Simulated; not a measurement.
# Energy of hcp Ti less that of omega Ti, by level of theory

No measured value is used here.

```json
[
 {"level (code)": "LDA", "value (meV/atom)": "24"},
 {"level (code)": "PBE", "value (meV/atom)": "6"},
 {"level (code)": "PBEsol", "value (meV/atom)": "14"},
 {"level (code)": "PBE-D3(BJ)", "value (meV/atom)": "15"},
 {"level (code)": "PBE-D4", "value (meV/atom)": "8"},
 {"level (code)": "rVV10", "value (meV/atom)": "7"},
 {"level (code)": "r²SCAN", "value (meV/atom)": "17"},
 {"level (code)": "HSE06", "value (meV/atom)": "8"},
 {"level (code)": "PBE0", "value (meV/atom)": "14"}
]
```

HSE06, PBE0: exact exchange on metals is sensitive to the k mesh and can open a false gap. HSE06, PBE0: the run warned that the count of filled bands differs between k points. Values are at the level's own relaxed cell; PBE0 at the r²SCAN cell. The program's density-functional and Hartree–Fock values are scalar-relativistic unless marked +SOC, with PAW data made under PBE.

Omega Ti is the known high-pressure phase of titanium (space group P6/mmm); its starting cell was built from the prototype. A positive value means that omega lies lower than hcp.

The program is an electronic-structure code.
